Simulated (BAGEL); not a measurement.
# H2O3 (trioxidane) at B3LYP/6-31G(d) (density fitting with cc-pvqz-jkfit, spherical functions)

What is the energy change on altering one bond length of H2O3 (trioxidane) at B3LYP/6-31G* (density fitting with cc-pvqz-jkfit, spherical functions)? 

The results are computed with BAGEL 1.2.2.

## 1. The structure to begin with

H2O3: 5 atoms, total charge 0, spin state singlet. SMILES: `OOO`. The coordinates come from a PBE0-D4/def2-TZVP relaxation. This is a higher conformer, about 11 kJ/mol above the lowest found by a separate search.

Bond lengths: O1–O2 1.403 Å, O2–O3 1.403 Å, O1–H4 0.968 Å, O3–H5 0.968 Å. Angles: O1–O2–O3 108.0°, O2–O1–H4 102.8°, O2–O3–H5 102.8°.

## 2. The energy at B3LYP/6-31G(d) (density fitting with cc-pvqz-jkfit, spherical functions)

File job.json:

```json
{ "bagel" : [

{
  "title" : "molecule",
  "basis" : "6-31gs.json",
  "df_basis" : "cc-pvqz-jkfit",
  "angstrom" : true,
  "geometry" : [
    { "atom" : "O", "xyz" : [   -0.968320,   -0.699970,   -0.146130 ] },
    { "atom" : "O", "xyz" : [   -0.133650,   -0.043580,    0.770240 ] },
    { "atom" : "O", "xyz" : [    1.173090,   -0.066850,    0.261080 ] },
    { "atom" : "H", "xyz" : [   -1.310410,    0.028200,   -0.685190 ] },
    { "atom" : "H", "xyz" : [    1.239280,    0.782200,   -0.199990 ] }
  ]
},
{ "title" : "ks", "xc_func" : "b3lyp" },
{ "title" : "print", "file" : "orbitals.molden", "orbitals" : true }

]}
```

The basis set 6-31G* is read from a file made from the Basis Set Exchange's data (not shown).

Launch:

```console
$ BAGEL_NUM_THREADS=1 BAGEL job.json > job.out
```

The program printed:

```text
* using 1 threads per process

  ===============================================================
  ===============================================================

  *** Geometry ***

  { "atom" : "O", "xyz" : [     -1.829860,     -1.322752,     -0.276146 ] },
  { "atom" : "O", "xyz" : [     -0.252562,     -0.082354,      1.455543 ] },
  { "atom" : "O", "xyz" : [      2.216819,     -0.126328,      0.493370 ] },
  { "atom" : "H", "xyz" : [     -2.476316,      0.053290,     -1.294821 ] },
  { "atom" : "H", "xyz" : [      2.341900,      1.478144,     -0.377926 ] },

  Number of auxiliary basis functions:      420

  Since a DF basis is specified, we compute 2- and 3-index integrals:
    o Being stored without compression. Storage requirement is 0.007 GB

  Number of basis functions:       46
  Number of electrons      :       26

    * METHOD: MOLECULE                             0.11

  *** Kohn-Sham DFT ***

    * Removing 7433 points whose weight is below 1.00e-10
    * Grid points: 67097

  === Nuclear Repulsion ===
    79.8551816604

       - DIIS with orbital gradients will be used.

  === KS iteration (b3lyp / 6-31gs.json) ===
      0       -210.43570701          0.19059992           0.12
      1       -207.85614990          0.26080800           0.09
      2       -212.69043503          0.26783789           0.09
      3       -225.76359680          0.07289098           0.08
      4       -225.92685272          0.07324086           0.08
      5       -226.65834827          0.00683808           0.08
      6       -226.66557186          0.00309732           0.08
      7       -226.66694306          0.00019948           0.08
      8       -226.66694833          0.00003468           0.09
      9       -226.66694846          0.00001346           0.09
     10       -226.66694847          0.00000909           0.09
     11       -226.66694848          0.00000173           0.09
     12       -226.66694849          0.00000030           0.09
     13       -226.66694849          0.00000008           0.09
     14       -226.66694849          0.00000002           0.08
     15       -226.66694849          0.00000000           0.08
    * SCF iteration converged.

    * Permanent dipole moment:
           (    0.163863,    -1.053311,     0.775285) a.u.

    * METHOD: KS                                   1.59

    * METHOD: PRINT                                0.00

  ===============================================================
```

Wall time 1.9 s (1 thread of Arm Neoverse V2, shared host); peak memory 0.17 GiB.

## 3. The distorted shape at the same level

File calc.json:

```json
{ "bagel": [

{
  "title": "molecule",
  "basis": "6-31gs.json",
  "df_basis": "cc-pvqz-jkfit",
  "angstrom": true,
  "geometry": [
    { "atom": "O", "xyz": [   -1.021274,   -1.379236,    0.222740 ] },
    { "atom": "O", "xyz": [   -0.186604,   -0.722846,    1.139110 ] },
    { "atom": "O", "xyz": [    1.120136,   -0.746116,    0.629950 ] },
    { "atom": "H", "xyz": [   -1.363364,   -0.651066,   -0.316320 ] },
    { "atom": "H", "xyz": [    1.239280,    0.782200,   -0.199990 ] }
  ]
},
{ "title": "ks", "xc_func": "b3lyp", "charge": 0 },
{ "title": "print", "file": "orbitals.molden", "orbitals": true }

]}
```

The basis set 6-31G* is read from a file made from the Basis Set Exchange's data (not shown).

Launch:

```console
$ BAGEL_NUM_THREADS=1 BAGEL calc.json > calc.out
```

The program printed:

```text
* using 1 threads per process

  ===============================================================
  ===============================================================

  *** Geometry ***

  { "atom" : "O", "xyz" : [     -1.929928,     -2.606378,      0.420918 ] },
  { "atom" : "O", "xyz" : [     -0.352630,     -1.365981,      2.152606 ] },
  { "atom" : "O", "xyz" : [      2.116750,     -1.409955,      1.190433 ] },
  { "atom" : "H", "xyz" : [     -2.576385,     -1.230336,     -0.597758 ] },
  { "atom" : "H", "xyz" : [      2.341900,      1.478144,     -0.377926 ] },

  Number of auxiliary basis functions:      420

  Since a DF basis is specified, we compute 2- and 3-index integrals:
    o Being stored without compression. Storage requirement is 0.007 GB

  Number of basis functions:       46
  Number of electrons      :       26

    * METHOD: MOLECULE                             0.12

  *** Kohn-Sham DFT ***

    * Removing 6666 points whose weight is below 1.00e-10
    * Grid points: 67864

  === Nuclear Repulsion ===
    77.0990906893

       - DIIS with orbital gradients will be used.

  === KS iteration (b3lyp / 6-31gs.json) ===
      0       -210.23829657          0.18307018           0.13
      1       -203.19642207          0.24836005           0.10
      2       -212.83010597          0.24234576           0.09
      3       -225.32597760          0.07321373           0.09
      4       -225.60432851          0.08066460           0.09
      5       -226.48900636          0.01782127           0.09
      6       -226.54014539          0.00837376           0.09
      7       -226.55207839          0.00206883           0.09
      8       -226.55194720          0.00206688           0.09
      9       -226.55264770          0.00040579           0.09
     10       -226.55267485          0.00007507           0.09
     11       -226.55267614          0.00001797           0.09
     12       -226.55267618          0.00001363           0.09
     13       -226.55267621          0.00000790           0.09
     14       -226.55267622          0.00000252           0.09
     15       -226.55267622          0.00000092           0.09
     16       -226.55267622          0.00000021           0.09
     17       -226.55267622          0.00000007           0.09
     18       -226.55267622          0.00000004           0.09
     19       -226.55267622          0.00000005           0.09
     20       -226.55267622          0.00000003           0.09
     21       -226.55267622          0.00000001           0.09
     22       -226.55267622          0.00000001           0.09
    * SCF iteration converged.

    * Permanent dipole moment:
           (    0.387876,    -0.814524,     0.618932) a.u.

    * METHOD: KS                                   2.31

    * METHOD: PRINT                                0.00

  ===============================================================
```

Run time: 2.6 s. Hardware: 1 thread of Arm Neoverse V2, shared host; peak memory 0.18 GiB.

## 4. What came out

Level: B3LYP/6-31G* (density fitting with cc-pvqz-jkfit, spherical functions).

```
                                                         quantity          value
                                        first shape: total energy  -226.66695 Eh
                                       first shape: dipole moment         3.35 D
                                         first shape: HOMO energy       -7.91 eV
                                         first shape: LUMO energy        0.57 eV
                                       first shape: HOMO–LUMO gap        8.49 eV
                                    distorted shape: total energy  -226.55268 Eh
                                   distorted shape: dipole moment         2.78 D
                                     distorted shape: HOMO energy       -7.87 eV
                                     distorted shape: LUMO energy       -3.74 eV
                                   distorted shape: HOMO–LUMO gap        4.14 eV
energy change with the O3–H5 bond stretched from 0.968 to 1.743 Å       3.110 eV
```

With the O3–H5 bond stretched from 0.968 to 1.743 Å the energy rises by 3.11 eV (300 kJ/mol). The first shape isn't relaxed at this level, so the change isn't measured from a minimum. A restricted reference can't describe the breaking bond well at this length.
